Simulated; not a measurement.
Computed with an electronic-structure code on PBE0-D4/def2-TZVP structures; ΔE is electronic, products minus reactants. CBS: MP2 limit from def2 TZ/QZ plus the TZ coupled-cluster correction, frozen cores. This one scheme is used for every species. Each species was taken in one conformer, which may not be the lowest.

Consider the substitution at a C–C bond: `C=C(F)C(C)O` + `C=N` → `C=NC(C)O` + `C=CF`.

| species | CCSD(T)/CBS(def2) energy (Eh) |
| --- | --- |
| `C=C(F)C(C)O` | -331.36051 |
| `C=N` | -94.52360 |
| `C=NC(C)O` | -248.21587 |
| `C=CF` | -177.66469 |

Question: Work out ΔE.

Answer: ΔE = (-248.21587) + (-177.66469) − (-331.36051) − (-94.52360) = 0.00355 Eh = +9.3 kJ/mol.

Largest T1 diagnostic among the species: 0.012.

In def2-TZVPP, CCSD(T) changes the Hartree–Fock value by +4.2 kJ/mol (the triples alone add −0.2 kJ/mol) and MP2 changes it by +3.2 kJ/mol.

Wall times of runs on species here: CCSD(T)/def2-TZVPP single point (4 runs), 2.5 s to 7.7 min each. They ran on 2 to 4 threads of Arm Neoverse V1 or Arm Neoverse V2 (where recorded). Some shared hosts; development build.
